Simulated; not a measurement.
Isolated molecules relaxed with PBE0-D4/def2-TZVP; ΔE leaves out vibrations. CCSD(T)/CBS adds triple-zeta CCSD(T) − MP2 to the extrapolated MP2 energy (def2 sets, frozen cores). This one scheme is used for every species, atoms too. Functionals use def2-TZVPP. B3LYP here is the variant with VWN-RPA as its local correlation; programs differ in this. Open shells (•) are unrestricted, without spin–orbit coupling. Spin–orbit coupling would lower the free atoms: a little for C, Cl, F.

`C=C(F)Cl` → 2 C• + Cl• + F• + 2 H•  (atomization)

| species | B3LYP energy (Eh) |
| --- | --- |
| `C=C(F)Cl` | -637.53126 |
| C• | -37.85948 |
| Cl• | -460.16701 |
| F• | -99.77015 |
| H• | -0.50215 |

(1) Work out ΔE.

(2) What do rigid-rotor, harmonic-oscillator terms from PBE0-D4/def2-TZVP frequencies (298.15 K, 1 bar) make of the CCSD(T)/CBS value? (Estimate.)

Largest T1 diagnostic among the species: 0.011.

## Answers

(1) ΔE = 2 × (-37.85948) + 2 × (-0.50215) + (-460.16701) + (-99.77015) − (-637.53126) = 0.87084 Eh = +546.5 kcal/mol. CCSD(T)/CBS gives +550.3 kcal/mol.

(2) The program gave: ΔZPE = -22.1 kcal/mol, ΔH = +534.0 kcal/mol, ΔS = 593 J/(mol·K), ΔG = +491.7 kcal/mol. Open shells count their whole term as degenerate.

Leaving LDA and LC-ωPBE aside and taking each functional with its dispersion term where it has one, the values, not all of them listed here, spread over 51.8 kcal/mol, from BHLYP-D4 to PBE-D4. LDA lies +81.0 kcal/mol from PBE without D4, its usual overbinding. From r2SCAN to r2SCAN0 (25 % exact exchange), in def2-TZVPP and without D4, ΔE moves by −14.5 kcal/mol: exact exchange takes away binding that semilocal exchange gives to molecules. The D4 term adds +3.8 kcal/mol with B3LYP and +2.0 kcal/mol with PBE0; it sums over pairs of atoms, weighted by their polarisabilities, and B3LYP, whose exchange is more repulsive, gets the larger term.

For atomizations the MP2-based limit and the directly extrapolated one differ by several kJ/mol either way, and by 10 to 25 for some Ge, Se and Sn compounds, so smaller differences from it don't rank the levels.

Wall-clock times of runs on species here (6 atoms): PBE-D4/def2-TZVPP single point, 2.6 s; PBE0-D4/def2-TZVPP single point, 3.2 s; BHLYP-D4/def2-TZVPP single point, 4.2 s; CCSD(T)/def2-TZVPP single point, 21 s; PBE0-D4/def2-TZVP relaxation, 24 s; PBE0-D4/def2-TZVP vibrational analysis, 73 s. They ran on 2 threads (processor not recorded). The program was a development build.
